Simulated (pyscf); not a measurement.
H₂Se + F–Ga(Cl)–Cl → Cl–Ga(Cl)–SeH + HF, a four-centre exchange (singlet surface; H–Se, F–Ga broken, Ga–Se, F–H formed). Single points on ωB97X-D3(BJ)/def2-SVP structures (PySCF, gas phase). Energies in kcal/mol from the separated reactants.

Small-basis levels: PySCF, no dispersion term, spherical d functions. 

Q: In single points HF/STO-3G puts the saddle at -11.4 kcal/mol and the reaction energy at -14.1 kcal/mol. Should these be trusted to within a few kcal/mol? Compare with ωB97M-D3(BJ)/def2-TZVP.

A: ωB97M-D3(BJ)/def2-TZVP gives ΔE‡ = -3.9 kcal/mol and ΔE = -5.3 kcal/mol. HF/STO-3G lies 7.5 kcal/mol under it in the barrier and 8.7 kcal/mol under it in the reaction energy, so against this level it does not hold to within 3.0 kcal/mol. ωB97M-D3(BJ)/def2-TZVP has limits of its own. On the reactant side the descent ends in an adduct with a Ga–Se contact, 21.9 kcal/mol under the separated species and 12.2 kcal/mol under the saddle at ωB97X-D3(BJ)/def2-TZVP. On the product side the descent ends in an adduct with a F–Ga contact, 9.1 kcal/mol under the separated species and 9.2 kcal/mol under the saddle at ωB97X-D3(BJ)/def2-TZVP. At ωB97M-D3(BJ) the saddle lies under the separated reactants, which points to a path from their complex (located at ωB97X-D3(BJ) alone). What is counted as formed (Ga–Se) is already present as a longer contact in the reactant adduct; forming that adduct is a step of its own. What is counted as broken (F–Ga) persists as a longer contact in the product adduct; parting that adduct is a step of its own. At ωB97X-D3(BJ)/def2-TZVP the barrier from the zero used here is -9.6 kcal/mol, much nearer to the HF/STO-3G value, so the verdict on the barrier depends on which functional is compared with. One saddle was located; it need not be the lowest between these sides. In the def2 sets elements up to Kr have no core potential.
